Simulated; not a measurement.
Species: C4H3S, charge 0, multiplicity 2. SMILES: c1c[c]cs1
Coordinates optimised at B3LYP-D3(BJ)/def2-TZVP:
```xyz
8

S      0.0011     0.0182     1.1362
C      0.0026     1.2954    -0.0469
C     -0.0025    -1.2024    -0.0775
C      0.0003     0.7306    -1.2666
C     -0.0026    -0.6765    -1.3412
H      0.0050     2.3282     0.2558
H     -0.0044    -2.2424     0.2072
H     -0.0047    -1.2602    -2.2485
```
Charge 0, spin multiplicity 2.

Wanted: atomisation energy, in kcal/mol. Conventions: 6-31G* and kin with 6d, 5d where marked; atomisation electronic, to ground-state atoms; spin-orbit terms left out; UHF or UKS for open shells; non-relativistic; dispersion terms only where a functional's name holds one. Ab initio and DFT rows: single points at B3LYP-D3(BJ) geometries. A UHF reference is markedly spin-contaminated in at least one set, which strains HF and MP2.

```json
[
 {"species": "[c]1ccsc1", "coefficient": "-1", "E at HF/6-31G*, Eh": "-550.64246", "E at wB97M-V/def2-TZVPD, Eh": "-552.30350"},
 {"species": "C atom", "coefficient": "+4", "E at HF/6-31G*, Eh": "-37.68086", "E at wB97M-V/def2-TZVPD, Eh": "-37.84643"},
 {"species": "H atom", "coefficient": "+3", "E at HF/6-31G*, Eh": "-0.49823", "E at wB97M-V/def2-TZVPD, Eh": "-0.49411"},
 {"species": "S atom", "coefficient": "+1", "E at HF/6-31G*, Eh": "-397.47596", "E at wB97M-V/def2-TZVPD, Eh": "-398.09150"}
]
```

 1 Eh = 627.5095 kcal/mol.

Q: Work the quantity out at each level.

A: 
- HF/6-31G*: the sum of coefficient times E is 0.94837 Eh, or 595.11 kcal/mol. Result: 595.1 kcal/mol.
- wB97M-V/def2-TZVPD: the sum of coefficient times E is 1.34395 Eh, or 843.34 kcal/mol. Result: 843.3 kcal/mol.
